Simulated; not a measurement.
Isolated molecules relaxed with PBE0-D4/def2-TZVP; ΔE leaves out vibrations. CCSD(T)/CBS is the MP2 limit (def2-TZVPP, def2-QZVPP) plus CCSD(T) − MP2 in def2-TZVPP, frozen cores. This one scheme is used for every species. DFT in def2-TZVPP. B3LYP here is the variant with VWN-RPA as its local correlation; programs differ in this. HSE06 is defined as in plane-wave codes. One conformer a species, not always the lowest.

Reaction (formal exchange of groups at a P–N bond): `NPNCF` + `[AlH3]` → `N[PH][AlH2]` + `NCF`

**Question.** Is it downhill or uphill in electronic energy at CCSD(T)/CBS, and by how much? (Best estimate.)

**Answer.** Computed: Downhill: ΔE = -0.16 eV.

**Question.** What do these levels give: HSE06-D4, B2PLYP, r2SCAN, B3LYP, LC-ωPBE, HF/def2-TZVPP? (Estimate.)

**Answer.** The calculation gave: HSE06-D4 -0.25, B2PLYP -0.15, r2SCAN -0.23, B3LYP -0.20, LC-ωPBE -0.18, HF/def2-TZVPP -0.10 eV.

Largest T1 diagnostic among the species: 0.013.

Leaving LDA and LC-ωPBE aside and taking each functional with its dispersion term where it has one, the values, not all of them listed here, spread over 0.19 eV, from PBE-D4 to CAM-B3LYP-D4. LDA lies +0.12 eV from PBE without D4. From BLYP to BHLYP (50 % exact exchange), in def2-TZVPP and without D4, ΔE moves by +0.09 eV. The D4 term adds +0.06 eV with B3LYP and +0.03 eV with PBE0; it sums over pairs of atoms, weighted by their polarisabilities, and B3LYP, whose exchange is more repulsive, gets the larger term.

Wall-clock times of runs on species here (4 to 11 atoms): HSE06-D4/def2-TZVPP single point, 0.4 s on 2 threads; LC-wPBE/def2-TZVPP single point (3 runs), 1.1 to 2.4 s each on 2 to 4 threads; MP2/def2-QZVPP single point (3 runs), 6 to 11 s each on 2 to 4 threads; PBE0-D4/def2-TZVP vibrational analysis (4 runs), 6 to 60 s each on 2 to 4 threads. They ran on AMD EPYC 9R45 or Arm Neoverse V2 (where recorded). Some hosts were shared, so the times are rough. The program was a development build.
